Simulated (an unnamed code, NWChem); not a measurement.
Worked example: the enthalpy of formation of C3H8S (SMILES CC(C)S)

C3H8S has 12 atoms, charge 0, and is taken as a singlet. SMILES: `CC(C)S`. The shape is that of a PBE0-D4/def2-TZVP optimisation. This is one conformer, not always the lowest.

Total energies at B2PLYP/cc-pVDZ, 8 core orbitals frozen (NWChem 7.3.0); the atoms run unrestricted:

```
species    state  energy (Eh)
  C3H8S  singlet  -517.041936
      C  triplet   -37.815961
      S  triplet  -397.974041
      H  doublet    -0.497925
```

Harmonic wavenumbers at PBE0-D4/def2-TZVP, in cm⁻¹: 196, 240, 265, 328, 336, 404, 635, 869, 915, 931, 960, 1111, 1149, 1193, 1300, 1331, 1394, 1411, 1473, 1476, 1488, 1494, 2695, 3039, 3043, 3058, 3106, 3113, 3140, 3142.

Measured heats of formation of the gaseous atoms at 298.15 K, in kJ/mol: C 716.9, S 277.0, H 218.0. Spin-orbit lowering of the atoms at 298 K (mean of the ground term's levels less their thermal mean, from spectra), in kJ/mol: C 0.02, S 1.88. Take 1 Eh = 2625.50 kJ/mol, 1 cm⁻¹ = 0.0119627 kJ/mol, RT = 2.479 kJ/mol.

Question: What heat of formation follows?

Answer: 
1. Electronic atomisation energy: 3 × (-37.815961) + (-397.974041) + 8 × (-0.497925) − (-517.041936) = 1.636612 Eh = 4296.9 kJ/mol.
2. Zero-point energy: half the sum of the wavenumbers, 22617.5 cm⁻¹ = 270.6 kJ/mol.
3. Thermal vibrational enthalpy, Σ hcν̃/(exp(hcν̃/kT) − 1): 8.0 kJ/mol. Translation, rotation and pV of a non-linear molecule: 4 RT = 9.9 kJ/mol.
4. The 12 free atoms carry 5/2 RT each: 74.4 kJ/mol.
5. Spin-orbit coupling lowers the free atoms by 3 × 0.02 + 1.88 = 1.9 kJ/mol.
6. Atomisation enthalpy at 298 K: 4296.9 − 1.9 − 270.6 − 8.0 − 9.9 + 74.4 = 4080.9 kJ/mol.
7. Sum of the atoms' heats of formation: 4171.7 kJ/mol. Heat of formation: 4171.7 − 4080.9 = +90.8 kJ/mol.

The tabulated value is -76.2 kJ/mol (CRC Handbook of Chemistry and Physics), so this level is off by +167.0 kJ/mol, or 3.9 % of the atomisation enthalpy. A double-zeta basis underbinds. Anharmonicity and any spin-orbit splitting of the molecule are left out, and so is core correlation.

Wall times: PBE0-D4/def2-TZVP vibrational analysis in the unnamed code (12 atoms), 93 s on 4 threads, on Intel Xeon 6975P-C (Granite Rapids) or Intel Xeon Platinum 8488C (Sapphire Rapids), where recorded. Each time covers all that its run computed. Some hosts were shared, so the times are rough. One program was a development build of the unnamed code.
